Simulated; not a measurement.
# SiH (SMILES [SiH]): levels of theory compared

We compute a comparison of 6 runs (U-r2SCAN/6-311G**, UB3LYP/6-311G**, UBCCD(T)/6-311G**, UCCSD/6-311G**, UCCSD(T)/3-21G, UCCSD(T)/6-311G**) of SiH. 

The results are computed with an electronic-structure code.

55 further runs of the same task are left out: 1 that didn't finish, 54 set aside as unsound or not needed.

**1. Starting point**

SiH: 2 atoms, total charge 0, spin state doublet. SMILES: `[SiH]`. The H2–Si1 distance was set to 3.829 Å, away from the relaxed value.

**2. The energy at U-r2SCAN/6-311G(d,p) (run 1)**

Input file job.yaml:

```yaml
crystal:
  periodic: [false, false, false]
  atoms:
    - {symbol: Si, position_ang: [0.000000, 0.000000, -2.305160]}
    - {symbol: H, position_ang: [-0.000000, -0.000000, 1.524140]}
basis:
  gaussian: {orbitals: 6-311G_st__st_-spherical.json}
magnetization: {spin_polarized: true, initial_magnetization: 1}
hamiltonian: {xc: {name: r2SCAN}}
accuracy: high
```

The basis set 6-311G** is read from a file made from the Basis Set Exchange's data (not shown).

Started as:

```bash
$ dft run job.yaml --threads 1 --pin off --max-ram 3480MiB --events-out events.jsonl --progress --plain --runs-dir runs
```

Standard output:

```text
Warning: RAYON_NUM_THREADS=1 ignored (pool sized by the plan → 1); use --threads N
Functional definition: r2SCAN
  name "r2SCAN"
  parameter k0 = 0.174
  parameter k1 = 0.065
  parameter a1 = 4.9479
  exchange = r2scan_x(k0 = k0, k1 = k1, a1 = a1)
  correlation = r2scan_c
410 factors; integrals over basis functions are off by at most 8.5e-9 eV
mean field evaluation 1: about -7881.3094 eV, gradient 1.3e1 eV
mean field evaluation 2: about -7871.9640 eV, gradient 2.1e1 eV
mean field evaluation 4: about -7882.5148 eV, gradient 1.1e1 eV
mean field evaluation 8: about -7882.5133 eV, gradient 1.1e1 eV
mean field evaluation 16: about -7887.0754 eV, gradient 6.1e-3 eV
mean field evaluation 32: about -7887.0755 eV, gradient 2.0e-4 eV
mean field evaluation 64: about -7887.0755 eV, gradient 7.1e-6 eV
mean field evaluation 96: about -7886.6260 eV, gradient 3.2e-1 eV
mean field evaluation 128: about -7887.0740 eV, gradient 2.0e-1 eV
mean field -7887.07545157 eV, -289.8446767934 hartree, gradient 2.2e-8 eV, S^2 1.682181; 13 other end points of the search recorded, 0 dependent functions left out
reference -7887.07545482 eV, -289.8446769130 hartree; 8, 7 occupied and 24, 25 virtual orbitals, 410 factors
Total energy: -7887.07545482 eV, -289.8446769130 hartree
```

Wall time 16 s (1 thread of Arm Neoverse V2, shared host); peak memory 0.14 GiB.

**3. A single-point energy at UB3LYP/6-311G(d,p) (run 2)**

Input file in.yaml:

```yaml
crystal:
  periodic: [false, false, false]
  atoms:
    - {symbol: Si, position_ang: [0.000000, 0.000000, -2.305160]}
    - {symbol: H, position_ang: [-0.000000, -0.000000, 1.524140]}
basis:
  gaussian:
    orbitals: 6-311G_st__st_-spherical.json
magnetization:
  spin_polarized: true
  initial_magnetization: 1
hamiltonian:
  xc: {name: B3LYP}
accuracy: high
```

The basis set 6-311G** is read from a file made from the Basis Set Exchange's data (not shown).

Started as:

```bash
$ dft run in.yaml --threads 1 --pin off --max-ram 3480MiB --events-out events.jsonl --progress --plain --runs-dir runs
```

Standard output:

```text
Warning: RAYON_NUM_THREADS=1 ignored (pool sized by the plan → 1); use --threads N
Functional definition: B3LYP
  name "B3LYP"
  parameter a0 = 0.2
  parameter ax = 0.72
  parameter ac = 0.81
  exchange = (1 - a0 - ax)*slater_x + ax*b88_x + a0*exact_x
  correlation = (1 - ac)*vwn_rpa_c + ac*lyp_c
410 factors; integrals over basis functions are off by at most 8.5e-9 eV
mean field evaluation 1: about -7883.3356 eV, gradient 1.2e1 eV
mean field evaluation 2: about -7874.0304 eV, gradient 2.0e1 eV
mean field evaluation 4: about -7881.4320 eV, gradient 1.7e1 eV
mean field evaluation 8: about -7888.5440 eV, gradient 8.9e-2 eV
mean field evaluation 16: about -7888.4925 eV, gradient 2.6e0 eV
mean field evaluation 32: about -7888.5435 eV, gradient 1.3e-7 eV
mean field evaluation 64: about -7888.4801 eV, gradient 3.2e-5 eV
mean field evaluation 96: about -7888.2028 eV, gradient 2.5e-1 eV
mean field evaluation 128: about -7888.5372 eV, gradient 2.8e-1 eV
mean field -7888.54351256 eV, -289.8986270396 hartree, gradient 5.4e-8 eV, S^2 1.684275; 14 other end points of the search recorded, 0 dependent functions left out
reference -7888.54354281 eV, -289.8986281513 hartree; 8, 7 occupied and 24, 25 virtual orbitals, 410 factors
Total energy: -7888.54354281 eV, -289.8986281513 hartree
```

Run time: 8.4 s. Hardware: 1 thread of Arm Neoverse V2, shared host; peak memory 0.099 GiB.

Run 3 isn't shown in full; the table further down has it.

**4. The energy at UCCSD/6-311G(d,p) (run 4)**

Input file input.yaml:

```yaml
crystal:
  periodic: [false, false, false]
  atoms:
    - {symbol: Si, position_ang: [0.000000, 0.000000, -2.305160]}
    - {symbol: H, position_ang: [-0.000000, -0.000000, 1.524140]}
basis:
  gaussian:
    orbitals: 6-311G_st__st_-spherical.json
magnetization:
  spin_polarized: true
  initial_magnetization: 1
correlation:
  method: ccsd
  frozen_orbitals: {H: 0, Si: 5}
accuracy: high
scf:
  omitted_lower_state_checks: [cluster_reference, increment]
```

The basis set 6-311G** is read from a file made from the Basis Set Exchange's data (not shown).

Started as:

```bash
$ dft run input.yaml --threads 1 --pin off --max-ram 3480MiB --events-out events.jsonl --progress --plain --runs-dir runs
```

Standard output:

```text
Warning: RAYON_NUM_THREADS=1 ignored (pool sized by the plan → 1); use --threads N
[... 19 lines left out ...]
5 core orbitals not correlated: weight in the atoms' cores, before any rotation towards them, 1.000 or more for the frozen orbitals, at most 0.000 for the correlated occupied ones
[... 40 lines left out ...]
Total energy: -7875.21688911 eV, -289.4088826612 hartree
Checks for a lower state left out: cluster_reference, increment
```

Run time: 0.86 s. Hardware: 1 thread of Arm Neoverse V2, shared host.

Run 5 isn't shown in full; the table further down has it.

**5. A single-point energy at UCCSD(T)/6-311G(d,p) (run 6)**

Input file input.yaml:

```yaml
crystal:
  periodic: [false, false, false]
  atoms:
    - symbol: Si
      position_ang: [0.000000, 0.000000, -2.305160]
    - symbol: H
      position_ang: [-0.000000, -0.000000, 1.524140]
basis:
  gaussian:
    orbitals: 6-311G_st__st_-spherical.json
magnetization:
  spin_polarized: true
  initial_magnetization: 1
correlation:
  method: ccsd_t
  frozen_orbitals: {H: 0, Si: 5}
scf:
  omitted_lower_state_checks: [cluster_reference, increment]
accuracy: high
```

The basis set 6-311G** is read from a file made from the Basis Set Exchange's data (not shown).

Started as:

```bash
$ dft run input.yaml --threads 1 --pin off --max-ram 3480MiB --events-out events.jsonl --progress --plain --runs-dir runs
```

Standard output:

```text
Warning: RAYON_NUM_THREADS=1 ignored (pool sized by the plan → 1); use --threads N
[... 19 lines left out ...]
5 core orbitals not correlated: weight in the atoms' cores, before any rotation towards them, 1.000 or more for the frozen orbitals, at most 0.000 for the correlated occupied ones
[... 41 lines left out ...]
Total energy: -7875.24315377 eV, -289.4098478696 hartree
Checks for a lower state left out: cluster_reference, increment
```

Run time: 0.88 s. Hardware: 1 thread of Arm Neoverse V2, shared host.

**6. Overview of the runs**

```
run              level  frozen core orbitals  energy (Eh)   ⟨S²⟩  wall time
  1  U-r2SCAN/6-311G**                     –  -289.844677  1.682       16 s
  2    UB3LYP/6-311G**                     –  -289.898628  1.684      8.4 s
  3  UBCCD(T)/6-311G**                     5  -289.409833  1.744      1.2 s
  4     UCCSD/6-311G**                     5  -289.408883  1.744     0.86 s
  5     UCCSD(T)/3-21G                     5  -287.865782  1.739     0.38 s
  6  UCCSD(T)/6-311G**                     5  -289.409848  1.744     0.88 s
```

**7. Outcome**

```
                                          quantity          value
                               run 6: total energy  -289.40985 Eh
run 6: correlation energy (5 core orbitals frozen)      -59.4 mEh
                             run 6: (T) correction      -0.97 mEh
          run 6: ⟨S²⟩ of the reference determinant          1.744
                              run 6: T1 diagnostic          0.011
```

Totals of different functionals can't be ranked against each other. Spin contamination of the reference: run 3 ⟨S²⟩ = 1.74, run 4 ⟨S²⟩ = 1.74, run 6 ⟨S²⟩ = 1.74, run 5 ⟨S²⟩ = 1.74, run 2 ⟨S²⟩ = 1.68, run 1 ⟨S²⟩ = 1.68. Where it is this large, the reference is a mixture of spin states, and values that rest on it are in doubt. All runs together took 28 s, the longest 16 s.
